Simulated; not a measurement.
Program: an electronic-structure code.

The input (input.yaml):

```yaml
crystal:
  periodic: [false, false, false]
  atoms:
    - { symbol: B, position_ang: [-0.131054, 0.013988, -0.070922] }
    - { symbol: H, position_ang: [-0.729424, 0.238285, 0.952321] }
    - { symbol: H, position_ang: [1.060277, -0.176311, -0.047272] }
    - { symbol: H, position_ang: [-0.722215, -0.021163, -1.120331] }
    - { symbol: "N", position_ang: [-0.185628, 0.187623, 3.479547] }
    - { symbol: H, position_ang: [-0.021152, -0.822772, 3.322394] }
    - { symbol: H, position_ang: [0.729196, 0.58035, 3.194261] }
magnetization:
  spin_polarized: true
  initial_magnetization: 1
basis:
  gaussian: { orbitals: def2-SVP }
hamiltonian:
  xc: r2scan
neb:
  order_check: false
  images: 1
  f_tol: 0.05
  max_iterations: 8
  climbing: true
  final_atoms:
    - { symbol: H, position_ang: [0.55155258, 0.60627549, 2.55903041] }
    - { symbol: H, position_ang: [-0.21905981, -0.84354336, 2.43215274] }
    - { symbol: "N", position_ang: [-0.15082037, 0.09779151, 2.01725005] }
    - { symbol: H, position_ang: [-0.71713986, -0.30131834, -0.2090256] }
    - { symbol: H, position_ang: [1.36865493, -0.22632517, 0.27815948] }
    - { symbol: H, position_ang: [-1.04898698, 0.55658352, 2.18486497] }
    - { symbol: B, position_ang: [0.2157995, 0.11053634, 0.44756594] }
  initial_path: idpp
```

Command:

```bash
$ dft run input.yaml --threads 1 --pin off --max-ram 2048MiB --backend cpu --events-out ev --progress --plain --runs-dir out
```

What does the program answer?

The program refused the input.

```
Error: 4 input errors — fix all and re-run
  1. invalid value for `neb.final_atoms`: atom 0 is H but atom 0 of crystal.atoms is B — the final endpoint must list the same atoms in the same order
  2. invalid value for `neb.final_atoms`: atom 2 is N but atom 2 of crystal.atoms is H — the final endpoint must list the same atoms in the same order
  3. invalid value for `neb.final_atoms`: atom 4 is H but atom 4 of crystal.atoms is N — the final endpoint must list the same atoms in the same order
  4. invalid value for `neb.final_atoms`: atom 6 is B but atom 6 of crystal.atoms is H — the final endpoint must list the same atoms in the same order
```

Timing: the r2SCAN/def2-SVP path search behind this (7 atoms in its input) lasted 0.03 s of wall time on one thread of Intel Xeon Platinum 8375C (Ice Lake). The host was shared with other jobs. The program was a development build.
